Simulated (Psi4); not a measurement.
**CH5Si (SMILES [CH2][SiH3]): UCCSD(T)/def2-SVP (sweep point 4)**

What is the vertical ionisation energy of CH5Si at UCCSD(T)/def2-SVP (sweep point 4)? 

The results are computed with Psi4 1.11.

4 further runs of the same task are left out: 4 set aside as unsound or not needed.

## (1) Starting point

The species is CH5Si (7 atoms), meant as a doublet with charge 0. As SMILES, `[CH2][SiH3]`. Geometry: relaxed at PBE0-D4/def2-TZVP.

Bond lengths: C1–Si2 1.840 Å, C1–H3 1.085 Å, C1–H4 1.085 Å, Si2–H5 1.492 Å, Si2–H6 1.487 Å, Si2–H7 1.487 Å. Angles: C1–Si2–H5 111.3°, C1–Si2–H6 110.4°, C1–Si2–H7 110.3°, Si2–C1–H3 122.6°, Si2–C1–H4 122.6°, H5–Si2–H6 107.7°, H5–Si2–H7 107.7°, H6–Si2–H7 109.4°, H3–C1–H4 114.8°.

## (2) A single-point energy at UCCSD(T)/def2-SVP (sweep point 4)

The input, calc.inp:

```
memory 1.6 GB

molecule m {
  0 2
  C     -0.172600    -1.103000     0.047400
  Si     0.132300     0.709800    -0.029000
  H     -1.139000    -1.522200     0.308500
  H      0.588300    -1.834800    -0.203800
  H     -0.191200     1.256600    -1.379100
  H     -0.719700     1.420100     0.961800
  H      1.563100     1.005600     0.248500
  units angstrom
  symmetry c1
}

set basis def2-SVP
set reference uhf
set puream true
set scf_type pk
set num_frozen_docc 6
set d_convergence 1e-05
set e_convergence 1e-05
set maxiter 150

energy("ccsd(t)")
```

Run with:

```sh
psi4 -i calc.inp -o calc.out -n 1
```

calc.out:

```text
[...]
  Running in c1 symmetry.
[...]
  Nuclear repulsion =   56.021931243613906
[...]
  Multiplicity = 2
[...]
  Nalpha       = 13
  Nbeta        = 12
[...]
    Number of basis functions: 57
[...]
   @UHF iter   1:  -329.47221201540566   -6.97759e-01   4.41473e-03 DIIS/ADIIS
[...]
   @UHF iter   7:  -329.54292542392420   -5.44041e-06   6.41586e-06 DIIS
[...]
   @S^2 Observed:                7.604176500E-01
[...]
    Orbital Energies [Eh]
    ---------------------
    Alpha Occupied:
       1A    -68.750822     2A    -11.242038     3A     -6.122851
       4A     -4.233391     5A     -4.233108     6A     -4.232635
       7A     -0.943950     8A     -0.704209     9A     -0.591687
      10A     -0.501557    11A     -0.496500    12A     -0.474385
      13A     -0.386014
    Alpha Virtual:
      14A      0.162702    15A      0.193434    16A      0.208711
      17A      0.233598    18A      0.253995    19A      0.271971
      20A      0.365813    21A      0.467279    22A      0.471260
      23A      0.552634    24A      0.597755    25A      0.634472
[...]
  @UHF Final Energy:  -329.54292542392420
   => Energetics <=
    Nuclear Repulsion Energy =             56.0219312436139063
    One-Electron Energy =                -565.8638108466133190
    Two-Electron Energy =                 180.2989541790752526
    Total Energy =                       -329.5429254239242027
  UHF NO Occupations:
  HONO-2 :   11  A 1.9991652
  HONO-1 :   12  A 1.9967506
[...]
 Multipole Moments:
 ------------------------------------------------------------------------------------
     Multipole            Electronic (a.u.)      Nuclear  (a.u.)        Total (a.u.)
 ------------------------------------------------------------------------------------
 L = 1.  Multiply by 2.5417464519 to convert [e a0] to [Debye]
 Dipole X            :          0.0358454           -0.0831940           -0.0473486
 Dipole Y            :          0.1249478           -0.4065953           -0.2816475
 Dipole Z            :          0.0386878           -0.0285948            0.0100931
 Magnitude           :                                                    0.2857780
[...]
      * MP2 total energy                      = -329.764212805734473
[...]
      * CCSD total energy                     = -329.806340035077255
[...]
      * CCSD(T) total energy                     = -329.812136283874850
[...]
```

It took 13 s on 1 thread of Intel Xeon Platinum 8488C (Sapphire Rapids), shared host; peak memory 0.27 GiB.

## (3) The singlet cation, same level

The input, ch5si.inp:

```
memory 1.6 GB

molecule {
  1 1
  C     -0.172600    -1.103000     0.047400
  Si     0.132300     0.709800    -0.029000
  H     -1.139000    -1.522200     0.308500
  H      0.588300    -1.834800    -0.203800
  H     -0.191200     1.256600    -1.379100
  H     -0.719700     1.420100     0.961800
  H      1.563100     1.005600     0.248500
  symmetry c1
}

set {
  basis def2-SVP
  puream true
  scf_type pk
  num_frozen_docc 6
  d_convergence 1e-05
  e_convergence 1e-05
}

e_tot, wfn = energy('ccsd(t)', return_wfn=True)
print_variables()
```

Run with:

```sh
psi4 ch5si.inp ch5si.out -n 1
```

ch5si.out:

```text
[...]
  Running in c1 symmetry.
[...]
  Nuclear repulsion =   56.021931243613906
[...]
  Multiplicity = 1
[...]
  Nalpha       = 12
  Nbeta        = 12
[...]
    Number of basis functions: 57
[...]
   @RHF iter   1:  -329.15453049334553   -3.80077e-01   3.66469e-03 ADIIS/DIIS
[...]
   @RHF iter   6:  -329.21532346748239   -8.27511e-06   6.26098e-06 DIIS
[...]
    Orbital Energies [Eh]
    ---------------------
    Doubly Occupied:
       1A    -68.975330     2A    -11.629146     3A     -6.351778
       4A     -4.462754     5A     -4.461180     6A     -4.460691
       7A     -1.228630     8A     -0.958100     9A     -0.917515
      10A     -0.779342    11A     -0.691101    12A     -0.680971
[...]
  @RHF Final Energy:  -329.21532346748239
   => Energetics <=
    Nuclear Repulsion Energy =             56.0219312436139063
    One-Electron Energy =                -559.2813836874736353
    Two-Electron Energy =                 174.0441289763773796
    Total Energy =                       -329.2153234674823352
[...]
 Multipole Moments:
 ------------------------------------------------------------------------------------
     Multipole            Electronic (a.u.)      Nuclear  (a.u.)        Total (a.u.)
 ------------------------------------------------------------------------------------
 L = 1.  Multiply by 2.5417464519 to convert [e a0] to [Debye]
 Dipole X            :         -0.2209902           -0.0831940           -0.3041842
 Dipole Y            :         -1.2487334           -0.4065953           -1.6553287
 Dipole Z            :          0.0227365           -0.0285948           -0.0058583
 Magnitude           :                                                    1.6830554
[...]
      * MP2 total energy                      = -329.420687713669167
[...]
      * CCSD total energy                     = -329.466950275272097
[...]
      * CCSD(T) total energy                  = -329.473314709216254
[...]
```

It took 8.1 s on 1 thread of Intel Xeon Platinum 8488C (Sapphire Rapids), shared host; peak memory 0.25 GiB.

## (4) Summary of results

At UCCSD(T)/def2-SVP (sweep point 4), 6 core orbitals frozen:

| quantity | value |
| --- | --- |
| doublet CH5Si: total energy | -329.81214 Eh |
| doublet CH5Si: HOMO energy (Hartree–Fock orbitals) (highest over α and β) | -10.50 eV |
| doublet CH5Si: LUMO energy (Hartree–Fock orbitals) (lowest over α and β) | 2.48 eV |
| doublet CH5Si: correlation energy (6 core orbitals frozen) | -269.2 mEh |
| doublet CH5Si: (T) correction | -5.80 mEh |
| doublet CH5Si: ⟨S²⟩ of the reference determinant | 0.760 |
| doublet CH5Si: T1 diagnostic | 0.016 |
| singlet cation: total energy | -329.47331 Eh |
| singlet cation: HOMO energy (Hartree–Fock orbitals) | -18.53 eV |
| singlet cation: LUMO energy (Hartree–Fock orbitals) | -7.36 eV |
| singlet cation: HOMO–LUMO gap (Hartree–Fock orbitals) | 11.17 eV |
| singlet cation: correlation energy (6 core orbitals frozen) | -258.0 mEh |
| singlet cation: (T) correction | -6.36 mEh |
| singlet cation: T1 diagnostic | 0.029 |
| vertical ionisation energy (to the singlet cation) | 9.220 eV |

In words: Removing an electron at fixed nuclei costs 9.22 eV (890 kJ/mol). Only the singlet of the ionised species was computed; a triplet could lie lower. The triples (doublet CH5Si) make up 2.2 % of the correlation energy. The T1 diagnostic (singlet cation) of 0.029 is above the customary mark for such species, so a single reference may not serve. The triples (singlet cation) make up 2.5 % of the correlation energy.
